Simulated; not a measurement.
in.yaml

```yaml
crystal:
  periodic: [false, false, false]
  atoms:
    - {symbol: C, position_ang: [0.000000, -0.356652, 1.647526]}
    - {symbol: Si, position_ang: [0.000000, 0.302766, 0.041878]}
    - {symbol: C, position_ang: [0.000000, -0.345459, -1.529412]}
    - {symbol: H, position_ang: [0.000000, -0.069934, -2.574356]}
basis:
  gaussian: {orbitals: cc-pVDZ}
magnetization: {spin_polarized: true, initial_magnetization: 5}
hamiltonian: {xc: {name: wB97M-V}}
output: {forces: true, orbitals: {seedname: orbitals}}
```

```sh
$ dft run in.yaml --threads 1 --pin off --events-out ev --progress --plain --max-ram 2393MiB
```

Problem. Roughly how long does this take on 1 thread of AMD EPYC 9R14, shared host, and how much host memory?

Solution. 7.5 s wall and 0.21 GiB.

```
  # Of w^i u^j: cxij and so on, Table III.
  gx(w, u) = 1 - cx + cx01*u + cx10*w
  gss(w, u) = css00 + css04*u^4 + css10*w + css20*w^2 + css43*w^4*u^3
  gos(w, u) = cos00 + cos10*w + (cos20 + cos21*u)*w^2 + (cos60 + cos61*u)*w^6
      + integral(e_c_pw_mod_opposite_spin*gos(b97_w_opposite, b97_u_opposite)) + vv10(b, c)
495 factors; integrals over basis functions are off by at most 7.6e-4 eV
161 factors; integrals over basis functions are off by at most 7.7e-6 eV
mean field evaluation 1: about -9953.5656 eV, gradient 1.5e1 eV
mean field evaluation 2: about -9954.4892 eV, gradient 9.0e0 eV
mean field evaluation 4: about -9955.0069 eV, gradient 6.0e-1 eV
mean field evaluation 8: about -9955.0830 eV, gradient 1.3e-1 eV
mean field evaluation 16: about -9955.0867 eV, gradient 8.8e-3 eV
mean field evaluation 32: about -9954.9917 eV, gradient 6.5e-1 eV
mean field -9955.08668983 eV, -365.8426880513 hartree, gradient 1.1e-5 eV, S^2 8.761249; 3 other end points of the search recorded, 0 dependent functions left out
the calculation of the forces begins
reference -9955.08672032 eV, -365.8426891717 hartree; 16, 11 occupied and 35, 40 virtual orbitals, 495 factors
Total energy: -9955.08672032 eV, -365.8426891717 hartree
Atom 0 at     0.000000    -0.356652     1.647526 Å, force     0.000000    -2.253059     2.150000 eV/Å
Atom 1 at     0.000000     0.302766     0.041878 Å, force     0.000000     4.912463     0.876773 eV/Å
Atom 2 at     0.000000    -0.345459    -1.529412 Å, force    -0.000000    -2.766204    -2.682684 eV/Å
Atom 3 at     0.000000    -0.069934    -2.574356 Å, force     0.000000     0.106800    -0.344089 eV/Å
Dipole moment:     0.000000    -0.041642    -0.332726 e Å
```

Forces (eV/Å):
```
C    0.000 -2.253  2.150
Si   0.000  4.912  0.877
C    0.000 -2.766 -2.683
H    0.000  0.107 -0.344
```
